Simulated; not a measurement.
## How the smallest direct gap on the k points sampled of wurtzite CdS moves with the method

No measured gap is used here.

```tsv
level (code)	value (eV)	cell (Å³/atom)
LDA+SOC	0.93	24.81
BLYP	[?]	24.81
PBE+SOC	1.22	24.81
PBEsol+SOC	1.08	24.81
RPBE	[?]	24.81
PBE-D3(BJ)	1.20	25.08
PBE-D4	1.20	25.08
PBEsol-D3(BJ)	1.15	24.01
rVV10	[?]	26.14
r²SCAN+SOC	[?]	24.81
r²SCAN+rVV10	1.61	25.05
HSE06+SOC	2.24	24.81
```

Q: Fill in the missing entries.

A: 
- BLYP, value (eV): 1.18
- RPBE, value (eV): 1.42
- rVV10, value (eV): 0.85
- r²SCAN+SOC, value (eV): 1.68

Computed values are for a static lattice. Spin–orbit coupling is included only where a level's name says +SOC; with heavier elements it mostly lowers gaps and can invert bands.  Values are at the measured cell (atoms relaxed with PBEsol); PBE-D3(BJ) at the level's own relaxed cell; PBE-D4 at the level's own relaxed cell; PBEsol-D3(BJ) at the level's own relaxed cell; rVV10 at the level's own relaxed cell; r²SCAN+rVV10 at the level's own relaxed cell. Cutoffs and k meshes differ between the levels. The program's density-functional and Hartree–Fock values are scalar-relativistic unless marked +SOC, with PAW data made under PBE.
